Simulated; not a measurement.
Two isomers of C4H5F: A = `CC#CCF`, B = `CC1(F)C=C1`.

Gas-phase electronic energies from the program, PBE0-D4/def2-TZVP geometries. CCSD(T)/CBS is the MP2 limit (def2-TZVPP, def2-QZVPP) plus CCSD(T) − MP2 in def2-TZVPP, frozen cores. Functionals use def2-TZVPP.

Which isomer does CCSD(T)/CBS put lower? Give the gap. (Best estimate.)

Computed: A, by 48.9 kJ/mol.

Give E(B) − E(A) in kJ/mol with BLYP-D4, CCSD/def2-TZVPP, PBE0-D4, PBE-D4, MP2/def2-TZVPP, ωB97M-V, B2PLYP. (Estimate.)

Computed: BLYP-D4 59.0, CCSD/def2-TZVPP 54.4, PBE0-D4 34.4, PBE-D4 36.8, MP2/def2-TZVPP 52.2, ωB97M-V 41.4, B2PLYP 59.3. None reverses the order clearly.

Does the order hold for the free energy at 298.15 K (harmonic terms from PBE0-D4)? (Best estimate.)

The calculation gave: Yes: G(B) − G(A) = +54.4 kJ/mol. Modes under 60 cm⁻¹, often nearly free rotors, make the harmonic entropy too high.

Largest T1 diagnostic: 0.011.

From BLYP to BHLYP (50 % exact exchange), in def2-TZVPP and without D4, E(B) − E(A) moves by −7.2 kJ/mol. At CCSD(T), def2-SVP lies −4.5 kJ/mol from the extrapolated value and def2-TZVPP +3.4 kJ/mol.

Wall times of runs on species here (10 atoms): BLYP-D4/def2-TZVPP single point (2 runs), 1.6 to 2.9 s each; PBE0-D4/def2-TZVP vibrational analysis (2 runs), 3.4 to 4.5 min each. They ran on 2 threads of Arm Neoverse V1 (where recorded). Some hosts were shared, so the times are rough. The program was a development build.
